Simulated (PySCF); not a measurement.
Delta-SCF ions had no search for a lower state. Excitations are Tamm–Dancoff values on a coarser integration grid. The basis has no diffuse functions, so Rydberg states are missing or too high.

# C3H7Cl, SMILES `ClC(C)C` (charge 0, multiplicity 1)

All values below come from ωB97X-D3(BJ)/def2-TZVP // PBE0-D3(BJ)/def2-TZVP (PySCF).

| Quantity | Result |
|---|---|
| HOMO | -10.80 eV |
| dipole moment | 2.17 D |
| HOMO–LUMO gap | 13.69 eV |
| LUMO | 2.89 eV |
| S1 excitation (TDA) | 7.70 eV |
| S1 oscillator strength | 0.000 |
| T1 excitation (TDA) | 6.91 eV |
| S1–T1 gap (TDA) | 0.80 eV |
| vertical ionisation energy (Delta-SCF) | 10.93 eV |
| total energy | -578.8800 Ha |
| cost | around 5 core-minutes (rough) |

```xyz
11

C      1.2676     0.1910     0.1535
C     -0.0329    -0.5624     0.0044
C     -1.2090     0.3325    -0.3074
Cl    -0.3678    -1.4765     1.5228
H      1.4986     0.7108    -0.7808
H      2.0913    -0.4838     0.3872
H      1.1918     0.9335     0.9506
H      0.0649    -1.3362    -0.7588
H     -1.0308     0.8553    -1.2516
H     -1.3430     1.0783     0.4788
H     -2.1307    -0.2426    -0.3987
```
